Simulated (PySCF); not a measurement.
## Level of theory and proton affinities: propargylamine

Structure: `C#CCN` (C3H5N). Non-hydrogen atoms are numbered in `[CH:1]#[C:2][CH2:3][NH2:4]`.

All levels share the PBE0-D3(BJ)/def2-SVP structures and the PBE0-D3(BJ)/def2-SVP thermal terms; only the single-point energies (PySCF) change. Values are proton affinities (298 K, kJ/mol).

Measured (NIST Chemistry WebBook): proton affinity (−ΔH) 887 kJ/mol.

| level | N4 | time |
| --- | --- | --- |
| ωB97X-D3(BJ)/pcseg-1 | 887 | 22 s |
| B3LYP-D3(BJ)/def2-TZVP (grid 2, guess 1e, max cycle 100, fallback True) | 891 | 39 s |
| ωB97X-D3(BJ)/def2-TZVPD (grid 3, conv 1e-10, max cycle 100) | 893 | 78 s |
| ωB97X-D3(BJ)/def2-TZVP | 895 | – |

Times are wall times for all single points of a level on 1 thread of AMD EPYC 7R43 64-Core, a shared host; the dash marks the run that also made the structures.

The spread: 7 kJ/mol, from 887 to 895.

Differences come from unrounded values, so a last digit can differ from that of the printed terms.
